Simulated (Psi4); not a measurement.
# BH2Cl (SMILES [H]B([H])Cl) at M06-2X/6-31G(d) (density fitting with cc-pvqz-jkfit, spherical functions, sweep point 5)

What is the vertical ionisation energy of BH2Cl at M06-2X/6-31G* (density fitting with cc-pvqz-jkfit, spherical functions, sweep point 5)? 

The results are computed with Psi4 1.11.

2 further runs of the same task are left out: 2 set aside as unsound or not needed.

## (1) The structure to begin with

BH2Cl: 4 atoms, total charge 0, spin state singlet. As SMILES, `[H]B([H])Cl`. The shape is that of a GFN2-xTB optimisation.

Bond lengths: B1–Cl4 1.673 Å, B1–H2 1.172 Å, B1–H3 1.172 Å. Angles: H2–B1–Cl4 119.1°, H3–B1–Cl4 119.0°, H2–B1–H3 121.9°.

## (2) A single-point energy at M06-2X/6-31G(d) (density fitting with cc-pvqz-jkfit, spherical functions, sweep point 5)

Contents of input.dat:

```
memory 1.6 GB

molecule {
  0 1
  B      0.069310     0.114420    -0.000410
  H      1.240090     0.070720     0.015540
  H     -0.512130     1.131590    -0.018950
  Cl    -0.797280    -1.316740     0.003830
  units angstrom
  symmetry c1
}

set basis 6-31G*
set puream true
set scf_type df
set dft_radial_points 99
set dft_spherical_points 590
set df_basis_scf cc-pvqz-jkfit

E, wfn = energy("m06-2x", return_wfn=True)
```

Command:

```bash
$ psi4 input.dat output.dat -n 1
```

output.dat (excerpt; [...] marks lines left out):

```text
[...]
  Running in c1 symmetry.
[...]
  Nuclear repulsion =   38.958045577157094
[...]
  Multiplicity = 1
[...]
  Nalpha       = 12
  Nbeta        = 12
[...]
    Number of basis functions: 36
[...]
   @DF-RKS iter   1:  -486.19423460720094   -2.79328e-01   3.68832e-03 DIIS/ADIIS
[...]
   @DF-RKS iter   7:  -486.20813594774063   -3.64795e-08   8.39407e-07 DIIS
[...]
    Orbital Energies [Eh]
    ---------------------
    Doubly Occupied:
       1A   -102.651944     2A     -9.819425     3A     -7.539166
       4A     -7.536729     5A     -7.534390     6A     -7.089534
       7A     -0.956184     8A     -0.597092     9A     -0.480107
      10A     -0.466542    11A     -0.425692    12A     -0.360443
[...]
  @DF-RKS Final Energy:  -486.20813594774063
   => Energetics <=
    Nuclear Repulsion Energy =             38.9580455771570939
    One-Electron Energy =                -746.7290271247208011
    Two-Electron Energy =                 237.2444367909439507
    DFT Exchange-Correlation Energy =     -15.6815911911208854
    Empirical Dispersion Energy =           0.0000000000000000
    VV10 Nonlocal Energy =                  0.0000000000000000
    Total Energy =                       -486.2081359477406295
[...]
 Multipole Moments:
 ------------------------------------------------------------------------------------
     Multipole            Electronic (a.u.)      Nuclear  (a.u.)        Total (a.u.)
 ------------------------------------------------------------------------------------
 L = 1.  Multiply by 2.5417464519 to convert [e a0] to [Debye]
 Dipole X            :         -1.2376476            1.3494151            0.1117675
 Dipole Y            :         -2.0441957            2.2287107            0.1845150
 Dipole Z            :          0.0057118           -0.0063272           -0.0006154
 Magnitude           :                                                    0.2157270
[...]
```

Run time: 4.2 s. Hardware: 1 thread of AMD EPYC 9R45 (Zen 5), shared host; peak memory 0.74 GiB.

## (3) The doublet cation at the same level

Contents of calc.inp:

```
memory 1600 mb

molecule {
  1 2
  B      0.069310     0.114420    -0.000410
  H      1.240090     0.070720     0.015540
  H     -0.512130     1.131590    -0.018950
  Cl    -0.797280    -1.316740     0.003830
  symmetry c1
}

set basis 6-31G*
set reference uks
set puream true
set scf_type df
set dft_radial_points 99
set dft_spherical_points 590
set df_basis_scf cc-pvqz-jkfit
set maxiter 150

energy("m06-2x")
print_variables()
```

Command:

```bash
$ psi4 -i calc.inp -o calc.out -n 1
```

calc.out (excerpt; [...] marks lines left out):

```text
[...]
  Running in c1 symmetry.
[...]
  Nuclear repulsion =   38.958045577157094
[...]
  Multiplicity = 2
[...]
  Nalpha       = 12
  Nbeta        = 11
[...]
    Number of basis functions: 36
[...]
   @DF-UKS iter   1:  -485.77154887840788    1.43358e-01   3.70486e-03 DIIS/ADIIS
[...]
   @DF-UKS iter   9:  -485.78649165363254   -2.90764e-08   5.07054e-07 DIIS
[...]
   @S^2 Observed:                7.556004178E-01
[...]
    Orbital Energies [Eh]
    ---------------------
    Alpha Occupied:
       1A   -103.013275     2A    -10.173551     3A     -7.901308
       4A     -7.890874     5A     -7.887897     6A     -7.395055
       7A     -1.293450     8A     -0.908521     9A     -0.805211
      10A     -0.778180    11A     -0.738555    12A     -0.692147
    Alpha Virtual:
      13A     -0.286333    14A     -0.108108    15A     -0.035371
      16A     -0.021522    17A      0.090883    18A      0.172119
      19A      0.172194    20A      0.194997    21A      0.233750
      22A      0.249635    23A      0.271778    24A      0.460470
      25A      0.515613    26A      0.561217    27A      0.568387
[...]
  @DF-UKS Final Energy:  -485.78649165363254
   => Energetics <=
    Nuclear Repulsion Energy =             38.9580455771570939
    One-Electron Energy =                -738.8882693697116792
    Two-Electron Energy =                 229.6441419840136007
    DFT Exchange-Correlation Energy =     -15.5004098450916263
    Empirical Dispersion Energy =           0.0000000000000000
    VV10 Nonlocal Energy =                  0.0000000000000000
    Total Energy =                       -485.7864916536325950
[...]
 Multipole Moments:
 ------------------------------------------------------------------------------------
     Multipole            Electronic (a.u.)      Nuclear  (a.u.)        Total (a.u.)
 ------------------------------------------------------------------------------------
 L = 1.  Multiply by 2.5417464519 to convert [e a0] to [Debye]
 Dipole X            :         -0.8039471            1.3494151            0.5454680
 Dipole Y            :         -1.3277772            2.2287107            0.9009335
 Dipole Z            :          0.0036557           -0.0063272           -0.0026715
 Magnitude           :                                                    1.0531969
[...]
```

It took 6.9 s on 1 thread of AMD EPYC 9R45 (Zen 5), shared host; peak memory 0.74 GiB.

## (4) Outcome

At M06-2X/6-31G* (density fitting with cc-pvqz-jkfit, spherical functions, sweep point 5):

```
                                          quantity          value
                       singlet BH2Cl: total energy  -486.20814 Eh
                      singlet BH2Cl: dipole moment         0.55 D
                        singlet BH2Cl: HOMO energy       -9.81 eV
                        singlet BH2Cl: LUMO energy       -0.38 eV
                      singlet BH2Cl: HOMO–LUMO gap        9.43 eV
                      doublet cation: total energy  -485.78649 Eh
doublet cation: HOMO energy (highest over α and β)      -18.83 eV
 doublet cation: LUMO energy (lowest over α and β)      -13.20 eV
                              doublet cation: ⟨S²⟩          0.756
vertical ionisation energy (to the doublet cation)      11.474 eV
```

In words: The vertical ionisation energy comes to 11.47 eV (1107 kJ/mol). The negative HOMO energy of the first species, 9.81 eV, lies 1.67 eV below that difference.
